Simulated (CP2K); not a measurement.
# HNCO (isocyanic acid) at PM3

What is the energy change on altering one bond length of HNCO (isocyanic acid) at PM3? 

The results are computed with CP2K 2026.2.

6 further runs of the same task are left out: 5 that didn't finish, 1 set aside as unsound or not needed.

### Step 1. The system as given

The species is HNCO (4 atoms), meant as a singlet with charge 0. As SMILES, `N=C=O`. The shape is that of a PBE0-D4/def2-TZVP optimisation.

Bond lengths: N1–C2 1.208 Å, C2–O3 1.161 Å, N1–H4 1.004 Å. Angles: N1–C2–O3 173.0°, C2–N1–H4 125.4°.

### Step 2. A single-point energy at PM3

run.inp reads:

```
&global
    project run
    run_type ENERGY
    print_level MEDIUM
&end global
&force_eval
    method Quickstep
    &dft
        &qs
            method PM3
            eps_default 1.0E-10
            &se
                &coulomb
                    cutoff [angstrom] 50
                    rc_range [angstrom] 0
                &end coulomb
                &exchange
                    cutoff [angstrom] 50
                    rc_range [angstrom] 0
                &end exchange
            &end se
        &end qs
        # isolated system
        &poisson
            periodic NONE
            poisson_solver ANALYTIC
        &end poisson
        &scf
            scf_guess ATOMIC
            eps_scf 1.0E-06
            max_scf 100
            &diagonalization
                algorithm STANDARD
            &end diagonalization
            &mixing
                method DIRECT_P_MIXING
                alpha 0.4
            &end mixing
        &end scf
        &print
            &moments
                periodic F
                reference COM
                max_moment 1
            &end moments
            &mo ON
                energies T
                occupation_numbers T
                ndigits 6
                &each
                    qs_scf 0
                &end each
                add_last NUMERIC
            &end mo
            &hirshfeld OFF
            &end hirshfeld
        &end print
    &end dft
    &subsys
        # vacuum box
        &cell
            abc 12.9 11.1 10.8
            periodic NONE
        &end cell
        &coord
            N      6.976400     5.044200     4.997000
            C      6.009100     5.595800     5.466000
            O      5.009600     6.080200     5.803000
            H      7.890400     5.019800     5.412400
        &end coord
    &end subsys
&end force_eval
```

Started as:

```sh
$ OMP_NUM_THREADS=1 cp2k.psmp -i run.inp -o run.out
```

Standard output:

```text
CP2K| version string:                                       CP2K version 2026.2
[...]
 GLOBAL| Method name                                                        CP2K
[...]
 GLOBAL| Run type                                                         ENERGY
[...]
                             - Atoms:                                          4
[...]
                             - Spherical basis functions:                     13
[...]
 Number of electrons:                                                         16
[...]
     1 P_Mix/Diag. 0.40E+00    0.0     0.66961680       -17.6308339489 -1.76E+01
[...]
    17 DIIS/Diag.  0.19E-06    0.0     0.00000032       -21.6433937829 -3.17E-12
  *** SCF run converged in    17 steps ***
  Core-core repulsion energy [eV]:                            683.52616562070989
  Core Hamiltonian energy [eV]:                              -954.36193360307630
  Two-electron integral energy [eV]:                         -636.22185640725513
  Electronic energy [eV]:                                   -1272.47286180670380
  Total energy [eV]:                                         -588.94669618599391
  Atomic reference energy [eV]:                               588.41193343699024
  Heat of formation [kcal/mol]:                               -12.33192292917437
[...]
 SE_DIPOLE| Moment [Debye]         -1.88947202       0.09827468      -0.77567598
 SE_DIPOLE| Derivative [a.u.]       0.00000000       0.00000000       0.00000000
 ENERGY| Total FORCE_EVAL ( QS ) energy [hartree]            -21.643393782933000
[...]
```

Run time: 0.28 s. Hardware: 1 thread of Arm Neoverse V1, shared host.

### Step 3. The distorted shape

job.inp reads:

```
&FORCE_EVAL
   METHOD QUICKSTEP
   &DFT
      &QS
         METHOD PM3
         EPS_DEFAULT 1.0E-10
         &SE
            &COULOMB
               CUTOFF [angstrom] 50
               RC_RANGE [angstrom] 0
            &END
            &EXCHANGE
               CUTOFF [angstrom] 50
               RC_RANGE [angstrom] 0
            &END
         &END
      &END
      &POISSON
         PERIODIC NONE
         POISSON_SOLVER ANALYTIC
      &END
      &SCF
         SCF_GUESS ATOMIC
         EPS_SCF 1.0E-06
         MAX_SCF 100
         &DIAGONALIZATION
            ALGORITHM STANDARD
         &END
         &MIXING
            METHOD DIRECT_P_MIXING
            ALPHA 0.4
         &END
      &END
      &PRINT
         &MOMENTS
            PERIODIC F
            REFERENCE COM
            MAX_MOMENT 1
         &END
         &MO ON
            ENERGIES T
            OCCUPATION_NUMBERS T
            NDIGITS 6
            &EACH
               QS_SCF 0
            &END
            ADD_LAST NUMERIC
         &END
         &HIRSHFELD OFF
         &END
      &END
   &END
   &SUBSYS
      &CELL
         ABC 14 11.1 10.9
         PERIODIC NONE
      &END
      &COORD
         N      6.977992     5.058840     4.993056
         C      6.010692     5.610440     5.462056
         O      5.011192     6.094840     5.799056
         H      8.988808     5.005160     5.906944
      &END
   &END
&END

&GLOBAL
   PROJECT job
   RUN_TYPE ENERGY
   PRINT_LEVEL MEDIUM
&END
```

Started as:

```sh
$ OMP_NUM_THREADS=1 cp2k.psmp -i job.inp -o job.out
```

Standard output:

```text
CP2K| version string:                                       CP2K version 2026.2
[...]
 GLOBAL| Method name                                                        CP2K
[...]
 GLOBAL| Run type                                                         ENERGY
[...]
                             - Atoms:                                          4
[...]
                             - Spherical basis functions:                     13
[...]
 Number of electrons:                                                         16
[...]
     1 P_Mix/Diag. 0.40E+00    0.0     0.72558299       -17.8211317342 -1.78E+01
[...]
    18 DIIS/Diag.  0.17E-06    0.0     0.00000083       -21.4317174953 -8.34E-12
  *** SCF run converged in    18 steps ***
  Core-core repulsion energy [eV]:                            644.94935139748395
  Core Hamiltonian energy [eV]:                              -948.07728430219765
  Two-electron integral energy [eV]:                         -560.11751712895250
  Electronic energy [eV]:                                   -1228.13604286667396
  Total energy [eV]:                                         -583.18669146918990
  Atomic reference energy [eV]:                               588.41193343699024
  Heat of formation [kcal/mol]:                               120.49695187865537
[...]
 SE_DIPOLE| Moment [Debye]         -3.01606785      -0.04911558      -1.59441110
 SE_DIPOLE| Derivative [a.u.]       0.00000000       0.00000000       0.00000000
 ENERGY| Total FORCE_EVAL ( QS ) energy [hartree]            -21.431717495274583
[...]
```

Run time: 0.26 s. Hardware: 1 thread of Arm Neoverse V1, shared host.

### Step 4. Summary of results

At PM3:

```
                                                         quantity           value
                                        first shape: total energy    -21.64339 Eh
                                       first shape: dipole moment          2.04 D
                                         first shape: HOMO energy       -10.65 eV
                                   first shape: heat of formation  -12.3 kcal/mol
                                    distorted shape: total energy    -21.43172 Eh
                                   distorted shape: dipole moment          3.41 D
                                     distorted shape: HOMO energy       -10.07 eV
                               distorted shape: heat of formation  120.5 kcal/mol
energy change with the N1–H4 bond stretched from 1.004 to 2.209 Å        5.760 eV
```

One bond (distorted shape) is far stretched, which a spin-restricted single reference describes badly. With the N1–H4 bond stretched from 1.004 to 2.209 Å the energy rises by 5.76 eV (556 kJ/mol). The first shape isn't relaxed at this level, so the change isn't measured from a minimum. A restricted reference can't describe the breaking bond well at this length.
